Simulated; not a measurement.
C4H10S can be A, `CCC(C)S`, or B, `CC(C)CS`.

Computed with an electronic-structure code on PBE0-D4/def2-TZVP structures; ΔE is electronic, products minus reactants. CBS: MP2 limit from def2 TZ/QZ plus the TZ coupled-cluster correction, frozen cores. DFT in def2-TZVPP. B3LYP here is the variant with VWN-RPA as its local correlation; programs differ in this. Each species was taken in one conformer, which may not be the lowest.

Question: Which is lower in electronic energy at CCSD(T)/CBS, and by how much? (Best estimate.)

Answer: the program gave: A, by 0.8 kJ/mol. So small a gap doesn't settle the order.

Question: Give E(B) − E(A) in kJ/mol with B2PLYP, B3LYP, MP2/def2-TZVPP, CCSD(T)/def2-TZVPP, CCSD/def2-TZVPP, PBE-D4, r2SCAN-D4. (An estimate is asked.)

Answer: the program gave: B2PLYP 0.4, B3LYP 0.2, MP2/def2-TZVPP 0.8, CCSD(T)/def2-TZVPP 0.1, CCSD/def2-TZVPP -0.2, PBE-D4 1.0, r2SCAN-D4 0.7. None reverses the order clearly.

Largest T1 diagnostic: 0.009.

Wall time of a run on species here: PBE0-D4/def2-TZVP vibrational analysis, 4.3 min. It ran on 4 threads of Intel Xeon. Shared host; development build.
